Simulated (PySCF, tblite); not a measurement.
# C₃H₇P: metal-cation adducts

Aim: compute the metal-cation adducts of C₃H₇P (`C=C(C)P`).

Computed with tblite 0.8.0 and PySCF 2.14.0 and routines of our own; the level stands in each step. Atoms count from 0.

## (1) The system as given

11 atoms, charge 0, multiplicity 1; geometry from: start built from the parent or by distance geometry.

## (2) Relaxing the molecule with GFN2-xTB

Job settings and geometry (Å):

```
{"job": {"kind": "relax", "xc": "GFN2-xTB", "basis": "xTB"}, "charge": 0, "multiplicity": 1}
C      0.288800     1.569100    -0.027900
C      0.097400     0.268400    -0.089800
C     -1.218800    -0.373000     0.099700
P      1.557600    -0.840400    -0.356500
H      1.277000     1.989400    -0.136400
H     -0.528700     2.281300     0.120300
H     -1.159500    -1.133700     0.896100
H     -2.021200     0.380600     0.287100
H     -1.421200    -0.930800    -0.843900
H      2.084000    -1.129100     0.973100
H      1.055600    -2.076600    -0.973700
```

On the command line:

```sh
> OMP_NUM_THREADS=1 python redox_run.py task.json out
```

The driver reads the jobs from task.json and runs them one after another.

The log of the run:

```text
step      E/eV     max force
  0    -338.51202    1.865
  1    -338.66176    1.449
  2    -338.90750    1.948
  3    -339.01387    1.081
  4    -339.09102    0.671
  5    -339.11017    0.382
  6    -339.12145    0.283
  7    -339.12780    0.210
  8    -339.13216    0.169
  9    -339.13490    0.135
 10    -339.13857    0.242
 11    -339.14285    0.271
 12    -339.14699    0.210
 13    -339.15001    0.172
 14    -339.15212    0.144
 15    -339.15392    0.127
 16    -339.15569    0.110
 17    -339.15696    0.080
 18    -339.15771    0.078
 19    -339.15823    0.058
 20    -339.15867    0.060
 21    -339.15903    0.053
 22    -339.15930    0.040
 23    -339.15948    0.036
 24    -339.15960    0.034
 25    -339.15970    0.031
 26    -339.15983    0.040
 27    -339.15999    0.039
 28    -339.16018    0.046
 29    -339.16036    0.044
 30    -339.16051    0.041
 31    -339.16069    0.044
 32    -339.16095    0.054
 33    -339.16132    0.063
 34    -339.16169    0.049
 35    -339.16197    0.048
 36    -339.16225    0.056
 37    -339.16257    0.065
 38    -339.16295    0.062
 39    -339.16344    0.067
 40    -339.16421    0.084
 41    -339.16565    0.123
 42    -339.16797    0.155
 43    -339.16949    0.169
 44    -339.16691    0.297
 45    -339.17103    0.059
 46    -339.17135    0.056
 47    -339.17193    0.061
 48    -339.17210    0.045
 49    -339.17232    0.019
 50    -339.17236    0.021
 51    -339.17249    0.022
 52    -339.17254    0.018
 53    -339.17258    0.015
 54    -339.17261    0.013
 55    -339.17263    0.011
 56    -339.17266    0.012
 57    -339.17268    0.012
 58    -339.17270    0.012
 59    -339.17273    0.016
 60    -339.17277    0.019
 61    -339.17282    0.022
 62    -339.17285    0.016
 63    -339.17288    0.015
 64    -339.17291    0.015
 65    -339.17295    0.025
 66    -339.17302    0.038
 67    -339.17311    0.041
 68    -339.17321    0.028
 69    -339.17332    0.027
 70    -339.17342    0.030
 71    -339.17357    0.044
 72    -339.17379    0.074
 73    -339.17404    0.055
 74    -339.17423    0.046
 75    -339.17433    0.019
 76    -339.17436    0.021
 77    -339.17441    0.034
 78    -339.17447    0.024
 79    -339.17456    0.017
 80    -339.17464    0.023
 81    -339.17468    0.018
 82    -339.17472    0.019
 83    -339.17475    0.012
 84    -339.17476    0.008
```

Hardware: 1 thread of Arm Neoverse V1, shared host.

Step by step: (not every step is listed)

| step | energy from step 0 (eV) | largest force (eV/Å) |
| --- | --- | --- |
| 0 | 0.0000 | 1.8649 |
| 1 | -0.1497 | 1.4493 |
| 2 | -0.3955 | 1.9484 |
| 3 | -0.5018 | 1.0806 |
| 4 | -0.5790 | 0.6715 |
| 5 | -0.5981 | 0.3823 |
| 6 | -0.6094 | 0.2835 |
| 7 | -0.6158 | 0.2099 |
| 8 | -0.6201 | 0.1685 |
| 15 | -0.6419 | 0.1272 |
| 22 | -0.6473 | 0.0398 |
| 29 | -0.6483 | 0.0437 |
| 36 | -0.6502 | 0.0562 |
| 43 | -0.6575 | 0.1689 |
| 50 | -0.6603 | 0.0209 |
| 57 | -0.6607 | 0.0120 |
| 64 | -0.6609 | 0.0153 |
| 71 | -0.6615 | 0.0435 |
| 78 | -0.6624 | 0.0244 |
| 79 | -0.6625 | 0.0172 |
| 80 | -0.6626 | 0.0233 |
| 81 | -0.6627 | 0.0175 |
| 82 | -0.6627 | 0.0189 |
| 83 | -0.6627 | 0.0124 |
| 84 | -0.6627 | 0.0081 |

Distances of close pairs at the start and the end, largest changes first:

```csv
bond,before (Å),after (Å),change (Å)
P3–H10,1.470,1.398,-0.072
P3–H9,1.459,1.398,-0.061
C2–H7,1.117,1.088,-0.029
C2–H8,1.115,1.090,-0.024
C1–C2,1.476,1.497,+0.020
C1–P3,1.853,1.836,-0.017
C0–H5,1.094,1.079,-0.015
C2–H6,1.103,1.090,-0.013
```

The next job starts from the end point, and lists it.

## (3) Harmonic vibrations with GFN2-xTB

Job settings and geometry (Å):

```
{"job": {"kind": "ir", "xc": "GFN2-xTB", "basis": "xTB"}, "charge": 0, "multiplicity": 1}
C      0.302610     1.607045    -0.095264
C      0.191640     0.286690    -0.039727
C     -1.108916    -0.423864     0.169312
P      1.702123    -0.740799    -0.225478
H      1.255577     2.086050    -0.247550
H     -0.552089     2.257428     0.007405
H     -1.067289    -1.030272     1.074276
H     -1.927234     0.286964     0.261454
H     -1.315204    -1.091717    -0.667482
H      1.401536    -1.593149     0.841146
H      1.128096    -1.639035    -1.130019
```

The log of the run:

```text
mode    cm-1     km/mol
  1      65.9      5.73
  2     140.9      5.62
  3     294.0      0.47
  4     366.4      1.57
  5     375.0      0.17
  6     647.2      3.27
  7     668.1      1.38
  8     849.1      8.66
  9     859.0      1.02
 10     906.1     29.02
 11     945.7      3.96
 12    1010.4     19.41
 13    1037.4      0.22
 14    1149.6      9.00
 15    1193.6     12.39
 16    1391.4      2.87
 17    1408.6      3.60
 18    1471.0      8.27
 19    1476.5      2.42
 20    1687.3      4.87
 21    2235.1    125.01
 22    2295.7    184.71
 23    2992.0     20.11
 24    3005.9     19.02
 25    3028.5     30.56
 26    3082.4     25.28
 27    3114.2     32.32
ZPE 225.478  H(298)-E 243.766  G(298)-E 149.449 kJ/mol  S 316.34 J/(mol K)
```

Hardware: 1 thread of Arm Neoverse V1, shared host.

The strongest bands and the atoms that carry them (share of the mass-weighted mode):

```csv
cm⁻¹,km/mol,atoms
906,29.0,"H5 44 %, H4 28 %, C0 22 %"
1010,19.4,"H7 28 %, C2 20 %, H8 16 %, H6 16 %"
2235,125.0,"H10 49 %, H9 48 %"
2296,184.7,"H9 49 %, H10 48 %"
2992,20.1,"H8 51 %, H6 40 %"
3028,30.6,H7 93 %
3082,25.3,"H5 76 %, H4 19 %"
3114,32.3,"H4 73 %, H5 17 %"
```

## (4) Geometry optimisation at PBE0-D3(BJ)/def2-SVP

The job, as its differences from that of step 3:

```diff
@@ -1,2 +1,2 @@
-{"job": {"kind": "ir", "xc": "GFN2-xTB", "basis": "xTB"}, "charge": 0, "multiplicity": 1}
+{"job": {"xc": "PBE0", "basis": "def2-SVP", "d3": "d3bj", "grid": 1, "kind": "geom"}, "charge": 0, "multiplicity": 1}
 C      0.302610     1.607045    -0.095264
```

The log of the run:

```text
step   0  E = -459.38619427  max force = 0.015765
step   1  E = -459.38845279  max force = 0.004319
step   2  E = -459.38852741  max force = 0.000592
step   3  E = -459.38852897  max force = 0.000100
optimisation converged
```

Wall time 12 s (1 thread of Arm Neoverse V1, shared host).

The steps of the relaxation:

```csv
step,energy from step 0 (eV),largest force component (eV/Å)
0,0.0000,0.8107
1,-0.0615,0.2221
2,-0.0635,0.0304
3,-0.0635,0.0051
```

Close pairs (by a distance rule), those that changed most:

```csv
bond,before (Å),after (Å),change (Å)
P3–H10,1.398,1.432,+0.034
P3–H9,1.398,1.432,+0.034
C0–H5,1.079,1.096,+0.017
C0–H4,1.077,1.094,+0.016
C2–H7,1.088,1.101,+0.013
C0–C1,1.326,1.339,+0.013
C2–H6,1.090,1.103,+0.012
C2–H8,1.090,1.103,+0.012
```

The final coordinates are the input of the step that follows.

| at the end point | value |
| --- | --- |
| point group (found at 0.08 Å tolerance) | Cs |
| rotational constants (GHz, main isotopes) | 8.821, 4.457, 3.095 |
| dipole moment (D) | 1.34 |

## (5) Single point (C₃H₇P): wB97X-D3(BJ)/def2-TZVP

Geometry: PBE0-D3(BJ)/def2-SVP.

Job settings and geometry (Å):

```
{"job": {"kind": "sp", "xc": "wB97X", "basis": "def2-TZVP", "d3": "d3bj", "grid": 2}, "charge": 0, "multiplicity": 1}
C      0.311769     1.606395    -0.091072
C      0.178444     0.275058    -0.036184
C     -1.137943    -0.407372     0.176181
P      1.710953    -0.731520    -0.240558
H      1.285854     2.078521    -0.247413
H     -0.554093     2.268857     0.019167
H     -1.114678    -1.033298     1.083535
H     -1.960241     0.317709     0.276171
H     -1.370767    -1.082950    -0.663426
H      1.478647    -1.627365     0.852722
H      1.177740    -1.669228    -1.182982
```

The log of the run:

```text
coarse grid: 9224 points
cycle   1  E = -459.9834883400  dE =  2.586e-01  |g| = 2.215e-01  |ddm| = 2.296e+00
cycle   2  E = -459.9979246794  dE = -1.444e-02  |g| = 1.094e-01  |ddm| = 2.763e-01
cycle   3  E = -460.0005649712  dE = -2.640e-03  |g| = 4.387e-02  |ddm| = 1.057e-01
cycle   4  E = -460.0011100322  dE = -5.451e-04  |g| = 1.491e-02  |ddm| = 4.822e-02
cycle   5  E = -460.0011728413  dE = -6.281e-05  |g| = 3.697e-03  |ddm| = 1.811e-02
cycle   6  E = -460.0011784857  dE = -5.644e-06  |g| = 1.109e-03  |ddm| = 6.750e-03
final grid: 83160 points
cycle   7  E = -459.9928128562  dE = -3.009e-05  |g| = 2.725e-03  |ddm| = 3.167e-02
cycle   8  E = -459.9928140053  dE = -1.149e-06  |g| = 1.989e-03  |ddm| = 4.220e-03
cycle   9  E = -459.9928149285  dE = -9.233e-07  |g| = 2.652e-04  |ddm| = 1.441e-03
cycle  10  E = -459.9928149487  dE = -2.014e-08  |g| = 1.860e-04  |ddm| = 5.257e-04
cycle  11  E = -459.9928149579  dE = -9.250e-09  |g| = 2.713e-05  |ddm| = 1.890e-04
converged SCF energy = -459.9928149579
```

Run time: 9.2 s. Hardware: 1 thread of Arm Neoverse V1, shared host; peak memory 0.75 GiB.

## (6) Geometry optimisation with GFN2-xTB

This step treats C3H7KP+, `C=C(C)P.[K+]`.

Job settings and geometry (Å):

```
{"job": {"kind": "relax", "xc": "GFN2-xTB", "basis": "xTB"}, "charge": 1, "multiplicity": 1}
C      0.328000     1.600300    -0.096400
C      0.167700     0.283700    -0.059200
C     -1.120500    -0.415000     0.179400
P      1.708500    -0.716900    -0.261200
H      1.282600     2.074700    -0.236100
H     -0.565100     2.267100     0.010400
H     -1.114300    -1.027500     1.072500
H     -1.948800     0.326700     0.281200
H     -1.361800    -1.089800    -0.664700
H      1.469300    -1.630000     0.858000
H      1.170800    -1.673200    -1.189900
K      1.112000     2.519900     2.535100
```

The log of the run:

```text
step      E/eV     max force
  0    -334.73731    1.664
  1    -334.82040    0.651
  2    -334.84680    0.470
  3    -334.86178    0.427
  4    -334.87315    0.464
  5    -334.88410    0.245
  6    -334.88856    0.175
  7    -334.89158    0.155
  8    -334.89561    0.261
  9    -334.90194    0.327
 10    -334.90981    0.297
 11    -334.91791    0.256
 12    -334.92589    0.223
 13    -334.93408    0.259
 14    -334.94183    0.245
 15    -334.94749    0.178
 16    -334.95231    0.195
 17    -334.95929    0.275
 18    -334.97126    0.437
 19    -334.98991    0.532
 20    -335.01257    0.582
 21    -335.03830    0.489
 22    -335.06887    0.510
 23    -335.10573    0.766
 24    -335.14634    0.773
 25    -335.10486    1.751
 26    -335.19823    0.488
 27    -335.21096    0.314
 28    -335.22338    0.294
 29    -335.23423    0.239
 30    -335.23963    0.226
 31    -335.24675    0.174
 32    -335.25155    0.188
 33    -335.25924    0.217
 34    -335.26544    0.167
 35    -335.27015    0.167
 36    -335.27362    0.185
 37    -335.27769    0.187
 38    -335.28255    0.209
 39    -335.28793    0.220
 40    -335.29318    0.207
 41    -335.29804    0.273
 42    -335.30214    0.239
 43    -335.30555    0.193
 44    -335.30869    0.208
 45    -335.31213    0.195
 46    -335.31554    0.175
 47    -335.31835    0.145
 48    -335.32041    0.139
 49    -335.32326    0.177
 50    -335.32631    0.223
 51    -335.32984    0.179
 52    -335.33190    0.125
 53    -335.33329    0.086
 54    -335.33427    0.115
 55    -335.33555    0.114
 56    -335.33690    0.083
 57    -335.33808    0.083
 58    -335.33905    0.099
 59    -335.33995    0.106
 60    -335.34079    0.070
 61    -335.34156    0.083
 62    -335.34238    0.102
 63    -335.34345    0.119
 64    -335.34497    0.132
 65    -335.34679    0.140
 66    -335.34855    0.154
 67    -335.35003    0.134
 68    -335.35136    0.130
 69    -335.35271    0.119
 70    -335.35418    0.150
 71    -335.35584    0.145
 72    -335.35761    0.128
 73    -335.35911    0.110
 74    -335.36011    0.088
 75    -335.36099    0.090
 76    -335.36191    0.105
 77    -335.36316    0.114
 78    -335.36461    0.101
 79    -335.36603    0.077
 80    -335.36704    0.080
 81    -335.36781    0.088
 82    -335.36842    0.077
 83    -335.36904    0.063
 84    -335.36947    0.034
 85    -335.36962    0.038
 86    -335.36981    0.033
 87    -335.37019    0.036
 88    -335.37051    0.039
 89    -335.37089    0.041
 90    -335.37117    0.040
 91    -335.37149    0.046
 92    -335.37197    0.061
 93    -335.37288    0.090
 94    -335.37466    0.113
 95    -335.37766    0.155
 96    -335.38131    0.175
 97    -335.38518    0.138
 98    -335.38548    0.328
 99    -335.38895    0.171
100    -335.39029    0.090
101    -335.39123    0.065
102    -335.39232    0.090
103    -335.39297    0.078
104    -335.39390    0.089
105    -335.39599    0.128
106    -335.39737    0.102
107    -335.39905    0.116
108    -335.40113    0.110
109    -335.40332    0.146
110    -335.40612    0.134
111    -335.40843    0.068
112    -335.40900    0.082
113    -335.40940    0.051
114    -335.40966    0.041
115    -335.40993    0.039
116    -335.41018    0.045
117    -335.41048    0.033
118    -335.41086    0.046
119    -335.41142    0.056
120    -335.41205    0.067
121    -335.41295    0.065
122    -335.41399    0.090
123    -335.41481    0.064
124    -335.41538    0.083
125    -335.41584    0.079
126    -335.41628    0.083
127    -335.41689    0.073
128    -335.41837    0.140
129    -335.42015    0.176
130    -335.42277    0.151
131    -335.42533    0.146
132    -335.41478    0.418
133    -335.42665    0.081
134    -335.42696    0.068
135    -335.42732    0.068
136    -335.42777    0.051
137    -335.42803    0.042
138    -335.42831    0.032
139    -335.42846    0.033
140    -335.42852    0.051
141    -335.42861    0.023
142    -335.42868    0.027
143    -335.42873    0.013
144    -335.42876    0.019
145    -335.42878    0.010
```

Hardware: 1 thread of Arm Neoverse V1, shared host.

Along the way: (not every step is listed)

```csv
step,energy from step 0 (eV),largest force (eV/Å)
0,0.0000,1.6637
1,-0.0831,0.6507
2,-0.1095,0.4703
3,-0.1245,0.4266
4,-0.1358,0.4639
5,-0.1468,0.2454
6,-0.1513,0.1746
7,-0.1543,0.1551
8,-0.1583,0.2606
21,-0.3010,0.4894
34,-0.5281,0.1666
47,-0.5810,0.1450
60,-0.6035,0.0701
73,-0.6218,0.1095
86,-0.6325,0.0334
99,-0.6516,0.1709
112,-0.6717,0.0816
125,-0.6785,0.0786
138,-0.6910,0.0321
140,-0.6912,0.0507
141,-0.6913,0.0232
142,-0.6914,0.0273
143,-0.6914,0.0127
144,-0.6915,0.0194
145,-0.6915,0.0102
```

Distances of close pairs at the start and the end, largest changes first:

```
  bond  before (Å)  after (Å)  change (Å)
C0–K11       2.896      4.197      +1.302
P3–K11       4.319      3.124      -1.194
H4–K11       2.812      3.426      +0.614
 P3–H9       1.464      1.389      -0.075
P3–H10       1.437      1.389      -0.049
 C0–H5       1.120      1.078      -0.042
 C2–H7       1.116      1.086      -0.030
 C1–P3       1.848      1.819      -0.029
```

The end geometry stands in the next job.

## (7) Harmonic vibrations with GFN2-xTB

Job settings and geometry (Å):

```
{"job": {"kind": "ir", "xc": "GFN2-xTB", "basis": "xTB"}, "charge": 1, "multiplicity": 1}
C     -0.196442     1.735937     0.015012
C     -0.106241     0.416765     0.115758
C     -1.200281    -0.538716    -0.244875
P      1.420357    -0.359008     0.730080
H      0.621431     2.394004     0.288566
H     -1.091457     2.215704    -0.345553
H     -1.489297    -1.131930     0.623666
H     -2.074001    -0.004422    -0.607406
H     -0.865336    -1.228000    -1.020915
H      0.837919    -1.239538     1.632569
H      1.539303    -1.342425    -0.243171
K      3.732600     1.601721     1.485599
```

The log of the run:

```text
mode    cm-1     km/mol
  1      35.2      2.67
  2      53.2      6.36
  3     113.8      7.96
  4     121.2      0.40
  5     207.6     22.44
  6     308.9      2.06
  7     372.4      1.54
  8     383.4      0.04
  9     645.6      2.15
 10     659.6      2.46
 11     831.4      5.30
 12     836.7     29.00
 13     901.0     38.62
 14     929.5      3.61
 15    1001.4     22.29
 16    1027.1      0.27
 17    1136.5     31.14
 18    1172.9     11.15
 19    1379.2      8.62
 20    1398.5     10.41
 21    1452.1     19.38
 22    1453.7      6.13
 23    1677.7      2.79
 24    2329.4     55.38
 25    2331.7     93.30
 26    2992.9      5.20
 27    2997.3     30.43
 28    3005.6      6.50
 29    3055.9      4.87
 30    3111.5      3.53
ZPE 226.830  H(298)-E 250.834  G(298)-E 139.567 kJ/mol  S 373.19 J/(mol K)
```

The strongest bands and the atoms that carry them (share of the mass-weighted mode):

| cm⁻¹ | km/mol | atoms |
| --- | --- | --- |
| 208 | 22.4 | H9 39 %, H10 39 % |
| 837 | 29.0 | H10 45 %, H9 39 % |
| 901 | 38.6 | H5 50 %, H4 22 %, C0 22 % |
| 1001 | 22.3 | H7 27 %, C2 20 %, H8 16 %, H6 16 % |
| 1136 | 31.1 | H9 48 %, H10 48 % |
| 2329 | 55.4 | H9 85 %, H10 13 % |
| 2332 | 93.3 | H10 84 %, H9 12 % |
| 2997 | 30.4 | H4 91 % |

## (8) Geometry optimisation at PBE0-D3(BJ)/def2-SVP

This step treats C3H7KP+, `C=C(C)P.[K+]`.

The job, as its differences from that of step 7:

```diff
@@ -1,2 +1,2 @@
-{"job": {"kind": "ir", "xc": "GFN2-xTB", "basis": "xTB"}, "charge": 1, "multiplicity": 1}
+{"job": {"xc": "PBE0", "basis": "def2-SVP", "d3": "d3bj", "grid": 1, "kind": "geom"}, "charge": 1, "multiplicity": 1}
 C     -0.196442     1.735937     0.015012
```

The log of the run:

```text
step   0  E = -1058.91340432  max force = 0.013938
step   1  E = -1058.91692211  max force = 0.002158
step   2  E = -1058.91728198  max force = 0.001000
step   3  E = -1058.91733156  max force = 0.000382
step   4  E = -1058.91733747  max force = 0.000261
optimisation converged
```

Wall time 28 s (1 thread of Arm Neoverse V1, shared host).

The steps of the relaxation:

```
step  energy from step 0 (eV)  largest force component (eV/Å)
   0                   0.0000                          0.7167
   1                  -0.0957                          0.1110
   2                  -0.1055                          0.0514
   3                  -0.1069                          0.0196
   4                  -0.1070                          0.0134
```

Distances of close pairs at the start and the end, largest changes first:

```csv
bond,before (Å),after (Å),change (Å)
P3–K11,3.124,3.287,+0.162
P3–H10,1.389,1.424,+0.036
P3–H9,1.389,1.424,+0.035
C0–H5,1.078,1.095,+0.017
C1–P3,1.819,1.833,+0.014
C2–H7,1.086,1.099,+0.013
C0–C1,1.326,1.339,+0.013
C2–H8,1.091,1.102,+0.011
```

The end geometry stands in the next job.

```
                         at the end point                value
  point group (found at 0.08 Å tolerance)                   Cs
rotational constants (GHz, main isotopes)  6.347, 0.955, 0.840
```

## (9) Single point (C₃H₇KP+): wB97X-D3(BJ)/def2-TZVP

Geometry: PBE0-D3(BJ)/def2-SVP.

Job settings and geometry (Å):

```
{"job": {"kind": "sp", "xc": "wB97X", "basis": "def2-TZVP", "d3": "d3bj", "grid": 2}, "charge": 1, "multiplicity": 1}
C     -0.205082     1.732756     0.014992
C     -0.145218     0.398309     0.103699
C     -1.269990    -0.515131    -0.270972
P      1.410250    -0.347313     0.723064
H      0.632491     2.378209     0.296008
H     -1.107277     2.235994    -0.346764
H     -1.583921    -1.129791     0.588084
H     -2.141225     0.054095    -0.624688
H     -0.965464    -1.212468    -1.068008
H      0.900514    -1.248197     1.701524
H      1.632851    -1.351351    -0.262496
K      3.969028     1.531580     1.573737
```

The log of the run:

```text
coarse grid: 11640 points
cycle   1  E = -1059.7569932962  dE =  4.384e-01  |g| = 2.339e-01  |ddm| = 2.429e+00
cycle   2  E = -1059.7747476184  dE = -1.775e-02  |g| = 1.177e-01  |ddm| = 3.945e-01
cycle   3  E = -1059.7778055071  dE = -3.058e-03  |g| = 4.952e-02  |ddm| = 1.215e-01
cycle   4  E = -1059.7785190793  dE = -7.136e-04  |g| = 1.624e-02  |ddm| = 6.281e-02
cycle   5  E = -1059.7785904003  dE = -7.132e-05  |g| = 3.339e-03  |ddm| = 2.023e-02
cycle   6  E = -1059.7785958136  dE = -5.413e-06  |g| = 1.133e-03  |ddm| = 7.261e-03
final grid: 95832 points
cycle   7  E = -1059.7679761228  dE = -3.019e-05  |g| = 2.765e-03  |ddm| = 3.500e-02
cycle   8  E = -1059.7679772394  dE = -1.117e-06  |g| = 2.003e-03  |ddm| = 4.408e-03
cycle   9  E = -1059.7679781769  dE = -9.375e-07  |g| = 2.486e-04  |ddm| = 1.382e-03
cycle  10  E = -1059.7679781927  dE = -1.583e-08  |g| = 1.749e-04  |ddm| = 4.553e-04
cycle  11  E = -1059.7679782007  dE = -7.945e-09  |g| = 2.488e-05  |ddm| = 1.509e-04
converged SCF energy = -1059.7679782007
```

Run time: 16 s. Hardware: 1 thread of Arm Neoverse V1, shared host; peak memory 0.95 GiB.

## (10) Single point (K+): wB97X-D3(BJ)/def2-TZVP

Geometry: atom.

Job settings and geometry (Å):

```
{"job": {"kind": "sp", "xc": "wB97X", "basis": "def2-TZVP", "d3": "d3bj", "grid": 2}, "charge": 1, "multiplicity": 1}
K      0.000000     0.000000     0.000000
```

The log of the run:

```text
coarse grid: 2416 points
cycle   1  E = -599.7482889176  dE =  9.235e-02  |g| = 3.675e-02  |ddm| = 8.353e-01
cycle   2  E = -599.7486836655  dE = -3.947e-04  |g| = 1.266e-02  |ddm| = 5.619e-02
cycle   3  E = -599.7487132163  dE = -2.955e-05  |g| = 1.050e-03  |ddm| = 1.545e-02
cycle   4  E = -599.7487137331  dE = -5.168e-07  |g| = 4.420e-05  |ddm| = 1.834e-03
final grid: 12680 points
cycle   5  E = -599.7464541840  dE = -2.445e-07  |g| = 2.895e-04  |ddm| = 1.573e-03
cycle   6  E = -599.7464541981  dE = -1.413e-08  |g| = 8.879e-05  |ddm| = 4.392e-04
cycle   7  E = -599.7464541996  dE = -1.453e-09  |g| = 9.174e-07  |ddm| = 1.038e-04
converged SCF energy = -599.7464541996
```

Run time: 0.14 s. Hardware: 1 thread of Arm Neoverse V1, shared host.

(Continued in part 2 of 3.)
